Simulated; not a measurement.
The input (input.yaml):

```yaml
crystal:
  periodic: [false, false, false]
  atoms:
    - { symbol: C, position_ang: [-0.709155, 1.070401, -0.696285] }
    - { symbol: "N", position_ang: [-0.863604, 0.069067, 0.426857] }
    - { symbol: Si, position_ang: [0.742323, -0.785506, 0.783637] }
    - { symbol: H, position_ang: [0.011109, 1.849616, -0.317101] }
    - { symbol: H, position_ang: [-1.73031, 1.507033, -0.936842] }
    - { symbol: H, position_ang: [-0.26524, 0.545847, -1.561972] }
    - { symbol: H, position_ang: [0.654864, -1.994732, -0.022586] }
    - { symbol: H, position_ang: [0.966223, -1.231369, 2.168305] }
    - { symbol: H, position_ang: [2.124381, -0.246269, 0.597832] }
magnetization:
  spin_polarized: true
  initial_magnetization: 1
basis:
  gaussian: { orbitals: STO-3G }
hamiltonian:
  xc: pbe
  dispersion: d4
md:
  timestep: 0.25
  n_steps: 266
  ensemble: nvt_langevin
  temperature: 1500.0
  initial_velocities: maxwell_boltzmann
  seed: 77850
  friction: 1.0
```

Launched with:

```bash
$ dft run input.yaml --threads 1 --pin off --max-ram 2048MiB --backend cpu --events-out ev --progress --plain --runs-dir out
```

Hardware: 1 thread of Intel(R) Xeon(R) 6975P-C (Granite Rapids), on a shared host.

Task: Roughly how long does this run take, and how much memory?

Result: 5.2 min, with a peak of 0.11 GiB, for 267 ionic steps.
